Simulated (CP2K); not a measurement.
**BNH4O (SMILES NBO) at 6 levels**

Aim: a comparison of 6 runs (HF/STO-3G, HF/def2-SVP, HF/6-311+G**, B3LYP/6-31G*, PBE0/def2-SVP, MP2/6-31G) of BNH4O. 

The results are computed with CP2K 2026.2.

### Step 1. The system as given

BNH4O has 7 atoms, charge 0, and is taken as a singlet. As SMILES, `NBO`. The shape is that of a GFN2-xTB optimisation. This is one conformer, not always the lowest.

Bond lengths: N1–B2 1.393 Å, B2–O3 1.361 Å, N1–H4 1.005 Å, N1–H5 1.002 Å, B2–H6 1.180 Å, O3–H7 0.954 Å. Angles: N1–B2–O3 117.4°, N1–B2–H6 119.6°, O3–B2–H6 123.0°, B2–N1–H4 121.8°, B2–N1–H5 124.4°, B2–O3–H7 115.0°, H4–N1–H5 113.8°.

### Step 2. Energy and forces at HF/STO-3G (run 1)

File molecule.inp:

```
&GLOBAL
 PROJECT molecule
 RUN_TYPE ENERGY_FORCE
 PRINT_LEVEL MEDIUM
&END GLOBAL

&FORCE_EVAL
 METHOD QS
 &DFT
  BASIS_SET_FILE_NAME ./sto_3g.basis
  POTENTIAL_FILE_NAME POTENTIAL
  CHARGE 0
  MULTIPLICITY 1
  &QS
   METHOD GAPW
   EPS_DEFAULT 1.0E-10
  &END QS
  &MGRID
   CUTOFF 280
   REL_CUTOFF 50
   NGRIDS 4
  &END MGRID
  &POISSON
   PERIODIC NONE
   POISSON_SOLVER MULTIPOLE
  &END POISSON
  &SCF
   SCF_GUESS ATOMIC
   EPS_SCF 1.0E-07
   MAX_SCF 80
   ADDED_MOS 10
   &DIAGONALIZATION
    ALGORITHM STANDARD
   &END DIAGONALIZATION
   &MIXING
    METHOD DIRECT_P_MIXING
    ALPHA 0.4
   &END MIXING
  &END SCF
  &XC
   &XC_FUNCTIONAL NONE
   &END XC_FUNCTIONAL
   &HF
    FRACTION 1
    &SCREENING
     EPS_SCHWARZ 1.0E-10
     SCREEN_ON_INITIAL_P F
    &END SCREENING
    &INTERACTION_POTENTIAL
     POTENTIAL_TYPE COULOMB
    &END INTERACTION_POTENTIAL
    &MEMORY
     MAX_MEMORY 1050
    &END MEMORY
   &END HF
  &END XC
  &PRINT
   &MOMENTS
    PERIODIC F
    REFERENCE COM
    MAX_MOMENT 1
   &END MOMENTS
   &MO ON
    ENERGIES T
    OCCUPATION_NUMBERS T
    NDIGITS 6
    &EACH
     QS_SCF 0
    &END EACH
    ADD_LAST NUMERIC
   &END MO
   &LOWDIN ON
   &END LOWDIN
   &HIRSHFELD OFF
   &END HIRSHFELD
  &END PRINT
 &END DFT
 &SUBSYS
  &CELL
   ABC [angstrom] 10.4 9.1 8.7
   PERIODIC NONE
  &END CELL
  &COORD
   N      4.109820     4.642735     3.990585
   B      5.344020     4.638525     4.637315
   O      6.070040     3.488575     4.592765
   H      3.762740     3.833225     3.507055
   H      3.491910     5.431375     3.955995
   H      5.713710     5.611425     5.192945
   H      6.908090     3.523355     5.047345
  &END COORD
  &KIND N
   BASIS_SET STO-3G
   POTENTIAL ALL
   LEBEDEV_GRID 194
   RADIAL_GRID 100
  &END KIND
  &KIND B
   BASIS_SET STO-3G
   POTENTIAL ALL
   LEBEDEV_GRID 194
   RADIAL_GRID 100
  &END KIND
  &KIND O
   BASIS_SET STO-3G
   POTENTIAL ALL
   LEBEDEV_GRID 194
   RADIAL_GRID 100
  &END KIND
  &KIND H
   BASIS_SET STO-3G
   POTENTIAL ALL
   LEBEDEV_GRID 194
   RADIAL_GRID 100
  &END KIND
 &END SUBSYS
 &PRINT
  &FORCES ON
  &END FORCES
 &END PRINT
&END FORCE_EVAL
```

Run with:

```bash
$ OMP_NUM_THREADS=1 cp2k.psmp -i molecule.inp -o molecule.out
```

Standard output:

```text
CP2K| version string:                                       CP2K version 2026.2
[...]
 GLOBAL| Method name                                                        CP2K
[...]
 GLOBAL| Run type                                                   ENERGY_FORCE
[...]
 DFT| Spin restricted Kohn-Sham (RKS) calculation                            RKS
 DFT| Multiplicity                                                             1
[...]
 DFT| Charge                                                                   0
[...]
 QS| Method:                                                                GAPW
[...]
 QS| Density cutoff [a.u.]:                                                140.0
[...]
 QS| Relative density cutoff [a.u.]:                                        25.0
[...]
                             - Atoms:                                          7
[...]
                             - Spherical basis functions:                     19
[...]
 Number of electrons:                                                         24
[...]
     1 P_Mix/Diag. 0.40E+00    0.5     1.52174843      -154.0183353410 -1.54E+02
[...]
    16 DIIS/Diag.  0.87E-07    0.2     0.00000003      -154.3628754428 -5.68E-14
  *** SCF run converged in    16 steps ***
[...]
  Overlap energy of the core charge distribution:               0.00001746877265
  Self energy of the core charge distribution:               -142.60393061533765
  Core Hamiltonian energy:                                    -16.10246020624269
  Hartree energy:                                              46.39213668020279
  Exchange-correlation energy:                                  0.00000000000000
  Hartree-Fock Exchange energy:                               -20.46418201700363
[...]
                     Mulliken Population Analysis
 #  Atom  Element  Kind  Atomic population                           Net charge
       1     N        1          7.516034                             -0.516034
       2     B        2          4.570717                              0.429283
       3     O        3          8.390697                             -0.390697
       4     H        4          0.815704                              0.184296
       5     H        4          0.815401                              0.184599
       6     H        4          1.100117                             -0.100117
       7     H        4          0.791330                              0.208670
 # Total charge                             24.000000                 -0.000000
[...]
  Dipole moment [Debye]
    X= -0.1103007E+00 Y=  0.3814620E+00 Z=  0.7878166E-01  Total=      0.4048285
  Decoupling Energy:                                              -0.0000184311
 ENERGY| Total FORCE_EVAL ( QS ) energy [hartree]           -154.362875442820837
 FORCES| Atomic forces [hartree/bohr]
 FORCES|   Atom     x               y               z               |f|
 FORCES|      1  1.77914040E-02 -2.24085344E-03  8.56439975E-03   1.98722023E-02
 FORCES|      2  7.41250147E-03  3.30343450E-03  5.26415226E-03   9.67311514E-03
 FORCES|      3 -3.69969597E-02 -2.05394013E-03 -2.02736137E-02   4.22375794E-02
 FORCES|      4 -6.01929793E-03 -9.73353840E-03 -6.76996263E-03   1.32968459E-02
 FORCES|      5 -8.17565415E-03  1.12143545E-02 -2.17756987E-04   1.38798590E-02
 FORCES|      6 -2.79862734E-03 -9.02790158E-03 -4.94372961E-03   1.06665732E-02
 FORCES|      7  2.88152163E-02  8.58880110E-03  1.84233103E-02   3.52633316E-02
 FORCES| Sum     2.85826042E-05  5.03564969E-05  4.67994679E-05
 FORCES| Total atomic force                                       7.44508713E-05
[...]
```

Run time: 4.2 s. Hardware: 1 thread of Arm Neoverse V2, shared host; peak memory 0.45 GiB.

### Step 3. Energy and gradient at HF/def2-SVP (run 2)

File qs.inp:

```
&GLOBAL
  PROJECT qs
  RUN_TYPE ENERGY_FORCE
  PRINT_LEVEL MEDIUM
&END GLOBAL

&FORCE_EVAL
  METHOD Quickstep
  &DFT
    BASIS_SET_FILE_NAME ./def2_svp.basis
    POTENTIAL_FILE_NAME POTENTIAL
    CHARGE 0
    MULTIPLICITY 1
    &QS
      METHOD GAPW
      EPS_DEFAULT 1.0E-10
    &END QS
    &MGRID
      CUTOFF 280
      REL_CUTOFF 50
      NGRIDS 4
    &END MGRID
    ! cluster boundary conditions
    &POISSON
      PERIODIC NONE
      POISSON_SOLVER MULTIPOLE
    &END POISSON
    &SCF
      SCF_GUESS ATOMIC
      EPS_SCF 1.0E-07
      MAX_SCF 80
      ADDED_MOS 5
      &DIAGONALIZATION
        ALGORITHM STANDARD
      &END DIAGONALIZATION
      &MIXING
        METHOD DIRECT_P_MIXING
        ALPHA 0.4
      &END MIXING
    &END SCF
    ! functional
    &XC
      &XC_FUNCTIONAL NONE
      &END XC_FUNCTIONAL
      &HF
        FRACTION 1
        &SCREENING
          EPS_SCHWARZ 1.0E-10
          SCREEN_ON_INITIAL_P F
        &END SCREENING
        &INTERACTION_POTENTIAL
          POTENTIAL_TYPE COULOMB
        &END INTERACTION_POTENTIAL
        &MEMORY
          MAX_MEMORY 1050
        &END MEMORY
      &END HF
    &END XC
    &PRINT
      &MOMENTS
        PERIODIC F
        REFERENCE COM
        MAX_MOMENT 1
      &END MOMENTS
      &MO ON
        ENERGIES T
        OCCUPATION_NUMBERS T
        NDIGITS 6
        &EACH
          QS_SCF 0
        &END EACH
        ADD_LAST NUMERIC
      &END MO
      &LOWDIN ON
      &END LOWDIN
      &HIRSHFELD OFF
      &END HIRSHFELD
    &END PRINT
  &END DFT
  &SUBSYS
    &CELL
      ABC [angstrom] 10.4 9.1 8.7
      PERIODIC NONE
    &END CELL
    &COORD
      N     -0.947370     0.189990    -0.427130
      B      0.286830     0.185780     0.219600
      O      1.012850    -0.964170     0.175050
      H     -1.294450    -0.619520    -0.910660
      H     -1.565280     0.978630    -0.461720
      H      0.656520     1.158680     0.775230
      H      1.850900    -0.929390     0.629630
    &END COORD
    &TOPOLOGY
      &CENTER_COORDINATES
      &END CENTER_COORDINATES
    &END TOPOLOGY
    &KIND N
      BASIS_SET def2-SVP
      POTENTIAL ALL
      LEBEDEV_GRID 194
      RADIAL_GRID 100
    &END KIND
    &KIND B
      BASIS_SET def2-SVP
      POTENTIAL ALL
      LEBEDEV_GRID 194
      RADIAL_GRID 100
    &END KIND
    &KIND O
      BASIS_SET def2-SVP
      POTENTIAL ALL
      LEBEDEV_GRID 194
      RADIAL_GRID 100
    &END KIND
    &KIND H
      BASIS_SET def2-SVP
      POTENTIAL ALL
      LEBEDEV_GRID 194
      RADIAL_GRID 100
    &END KIND
  &END SUBSYS
  &PRINT
    &FORCES ON
    &END FORCES
  &END PRINT
&END FORCE_EVAL
```

Run with:

```bash
$ OMP_NUM_THREADS=1 cp2k.psmp qs.inp > qs.out
```

Standard output, shortened:

```text
CP2K| version string:                                       CP2K version 2026.2
[...]
 GLOBAL| Method name                                                        CP2K
[...]
 GLOBAL| Run type                                                   ENERGY_FORCE
[...]
 DFT| Spin restricted Kohn-Sham (RKS) calculation                            RKS
 DFT| Multiplicity                                                             1
[...]
 DFT| Charge                                                                   0
[...]
 QS| Method:                                                                GAPW
[...]
 QS| Density cutoff [a.u.]:                                                140.0
[...]
 QS| Relative density cutoff [a.u.]:                                        25.0
[...]
                             - Atoms:                                          7
[...]
                             - Spherical basis functions:                     62
[...]
 Number of electrons:                                                         24
[...]
     1 P_Mix/Diag. 0.40E+00    1.8     0.46837767      -156.9719187577 -1.57E+02
[...]
    16 DIIS/Diag.  0.93E-07    0.2     0.00000004      -156.3044419488 -8.53E-14
  *** SCF run converged in    16 steps ***
[...]
  Overlap energy of the core charge distribution:               0.00001746877265
  Self energy of the core charge distribution:               -142.60393061533765
  Core Hamiltonian energy:                                    -18.00106386191829
  Hartree energy:                                              47.29610908034344
  Exchange-correlation energy:                                  0.00000000000000
  Hartree-Fock Exchange energy:                               -20.26110174047611
[...]
                     Mulliken Population Analysis
 #  Atom  Element  Kind  Atomic population                           Net charge
       1     N        1          7.266094                             -0.266094
       2     B        2          4.751837                              0.248163
       3     O        3          8.302366                             -0.302366
       4     H        4          0.861541                              0.138459
[...]
  Dipole moment [Debye]
    X= -0.1623600E+00 Y=  0.6035734E+00 Z=  0.1325433E+00  Total=      0.6389283
  Decoupling Energy:                                              -0.0000265673
 ENERGY| Total FORCE_EVAL ( QS ) energy [hartree]           -156.304441948767021
[...]
```

Wall time 8.1 s (1 thread of Arm Neoverse V2, shared host); peak memory 0.46 GiB.

(Part 1 of 2 ends here.)
